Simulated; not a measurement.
Program: an electronic-structure code.

The input (input.yaml):

```yaml
crystal:
  periodic: [false, false, false]
  atoms:
    - { symbol: B, position_ang: [0.018073, -0.217322, -0.088392] }
    - { symbol: H, position_ang: [-0.02852, -0.505608, 1.093486] }
    - { symbol: C, position_ang: [1.385123, 0.022886, -0.816826] }
    - { symbol: H, position_ang: [2.020029, -0.878258, -0.736337] }
    - { symbol: H, position_ang: [1.27577, 0.283898, -1.880825] }
    - { symbol: H, position_ang: [1.950485, 0.825891, -0.310052] }
    - { symbol: O, position_ang: [-1.141799, -0.104951, -0.782739] }
    - { symbol: H, position_ang: [-1.92596, -0.273337, -0.245615] }
basis:
  gaussian: { orbitals: def2-SVP }
hamiltonian:
  xc: b3lyp
md:
  timestep: 2.5
  n_steps: 25
  ensemble: nvt_nose_hoover
  temperature: 100000.0
  initial_velocities: maxwell_boltzmann
  seed: 107536
  nose_hoover: { tau: 100.0, chain_length: 1 }
```

Launched with:

```bash
$ dft run input.yaml --threads 1 --pin off --max-ram 2048MiB --backend cpu --events-out ev --progress --plain --runs-dir out
```

Q: What happens when this is run, and what is wrong with the input?

A: The starting temperature is far beyond what bonds survive. The program accepted the input, but its numbers aren't properties of this system. All steps were run.

```
md step     0: t =     0.00 fs  T = 100000.0 K  F+E_penalty+E_count = -3840.67754600 eV  E_kin = 77.555999 eV  conserved = -3763.12154664 eV  (23 SCF iters)
md step     1: t =     2.50 fs  T = 88104.6 K  F+E_penalty+E_count = -3826.06822904 eV  E_kin = 68.330377 eV  conserved = -3757.73912247 eV  (48 SCF iters)
md step     2: t =     5.00 fs  T = 77814.7 K  F+E_penalty+E_count = -3819.61567187 eV  E_kin = 60.349995 eV  conserved = -3759.27733624 eV  (105 SCF iters)
md step     3: t =     7.50 fs  T = 77172.0 K  F+E_penalty+E_count = -3818.88350015 eV  E_kin = 59.851508 eV  conserved = -3759.06929806 eV  (100 SCF iters)
md step     4: t =    10.00 fs  T = 75142.5 K  F+E_penalty+E_count = -3817.63991996 eV  E_kin = 58.277554 eV  conserved = -3759.44181685 eV  (55 SCF iters)
md step     5: t =    12.50 fs  T = 70410.7 K  F+E_penalty+E_count = -3810.64747994 eV  E_kin = 54.607686 eV  conserved = -3756.17719485 eV  (53 SCF iters)
md step     6: t =    15.00 fs  T = 77625.8 K  F+E_penalty+E_count = -3816.54892964 eV  E_kin = 60.203466 eV  conserved = -3756.56234832 eV  (57 SCF iters)
md step     7: t =    17.50 fs  T = 72706.7 K  F+E_penalty+E_count = -3811.61451007 eV  E_kin = 56.388432 eV  conserved = -3755.54071234 eV  (824 SCF iters)
md step     8: t =    20.00 fs  T = 69091.1 K  F+E_penalty+E_count = -3808.79622426 eV  E_kin = 53.584286 eV  conserved = -3755.63743201 eV  (114 SCF iters)
md step     9: t =    22.50 fs  T = 65359.4 K  F+E_penalty+E_count = -3805.71399059 eV  E_kin = 50.690109 eV  conserved = -3755.57461501 eV  (91 SCF iters)
md step    10: t =    25.00 fs  T = 63034.4 K  F+E_penalty+E_count = -3803.78368539 eV  E_kin = 48.886975 eV  conserved = -3755.58853069 eV  (133 SCF iters)
md step    11: t =    27.50 fs  T = 61891.9 K  F+E_penalty+E_count = -3802.75783864 eV  E_kin = 48.000904 eV  conserved = -3755.60837170 eV  (134 SCF iters)
md step    12: t =    30.00 fs  T = 61663.3 K  F+E_penalty+E_count = -3802.39934955 eV  E_kin = 47.823595 eV  conserved = -3755.60784950 eV  (130 SCF iters)
md step    13: t =    32.50 fs  T = 62270.6 K  F+E_penalty+E_count = -3802.68908731 eV  E_kin = 48.294601 eV  conserved = -3755.63079725 eV  (132 SCF iters)
md step    14: t =    35.00 fs  T = 62654.9 K  F+E_penalty+E_count = -3803.01017627 eV  E_kin = 48.592608 eV  conserved = -3755.88258112 eV  (336 SCF iters)
md step    15: t =    37.50 fs  T = 62782.2 K  F+E_penalty+E_count = -3802.07240657 eV  E_kin = 48.691348 eV  conserved = -3755.09842564 eV  (154 SCF iters)
md step    16: t =    40.00 fs  T = 63403.9 K  F+E_penalty+E_count = -3801.93681648 eV  E_kin = 49.173528 eV  conserved = -3754.75726325 eV  (243 SCF iters)
md step    17: t =    42.50 fs  T = 62001.3 K  F+E_penalty+E_count = -3800.48866440 eV  E_kin = 48.085743 eV  conserved = -3754.69410683 eV  (314 SCF iters)
md step    18: t =    45.00 fs  T = 61279.5 K  F+E_penalty+E_count = -3799.62692465 eV  E_kin = 47.525926 eV  conserved = -3754.70704106 eV  (640 SCF iters)
md step    19: t =    47.50 fs  T = 61114.2 K  F+E_penalty+E_count = -3799.17167254 eV  E_kin = 47.397743 eV  conserved = -3754.71551655 eV  (279 SCF iters)
md step    20: t =    50.00 fs  T = 61341.9 K  F+E_penalty+E_count = -3798.99499948 eV  E_kin = 47.574337 eV  conserved = -3754.72103367 eV  (227 SCF iters)
md step    21: t =    52.50 fs  T = 61928.8 K  F+E_penalty+E_count = -3799.06297170 eV  E_kin = 48.029467 eV  conserved = -3754.71813236 eV  (137 SCF iters)
md step    22: t =    55.00 fs  T = 62946.3 K  F+E_penalty+E_count = -3799.43109291 eV  E_kin = 48.818654 eV  conserved = -3754.70935175 eV  (127 SCF iters)
md step    23: t =    57.50 fs  T = 64580.3 K  F+E_penalty+E_count = -3800.24724782 eV  E_kin = 50.085919 eV  conserved = -3754.70215935 eV  (139 SCF iters)
md step    24: t =    60.00 fs  T = 66661.4 K  F+E_penalty+E_count = -3801.53546099 eV  E_kin = 51.699896 eV  conserved = -3754.85575117 eV  (211 SCF iters)
md step    25: t =    62.50 fs  T = 66751.6 K  F+E_penalty+E_count = -3800.20307556 eV  E_kin = 51.769843 eV  conserved = -3753.96235962 eV  (570 SCF iters)
Total energy: -3800.20392030 eV, -139.6549182004 hartree
Atom 0 at    -0.798388    -0.407687     3.700711 Å, force     6.091261   -11.007957    -4.636848 eV/Å
Atom 1 at    -1.225772     0.365816     4.026230 Å, force    -6.087265    11.000310     4.595663 eV/Å
Atom 2 at    -1.479961    -3.594577    -3.467074 Å, force     0.071744     0.243622     0.238605 eV/Å
Atom 3 at    31.239742    13.165530     0.613516 Å, force    -0.001010     0.001523    -0.001064 eV/Å
Atom 4 at     1.865916    16.744633   -10.546640 Å, force    -0.000662    -0.001057     0.001261 eV/Å
Atom 5 at   -12.144406    -2.285891     7.290614 Å, force     0.001335     0.000994    -0.001031 eV/Å
Atom 6 at    -0.691575    -0.969766    -0.852406 Å, force    -0.076417    -0.235809    -0.197633 eV/Å
Atom 7 at    19.305672    30.334897   -11.412941 Å, force     0.001014    -0.001626     0.001047 eV/Å
Dipole moment:    -0.674378    -0.617743     0.147037 e Å
```

The B3LYP/def2-SVP dynamics run behind this (8 atoms in its input) needed 61 s (wall time) on one thread of AMD EPYC 7R43 (Zen 3), with a peak memory of 0.14 GiB. The host was shared with other jobs. The program was a development build.
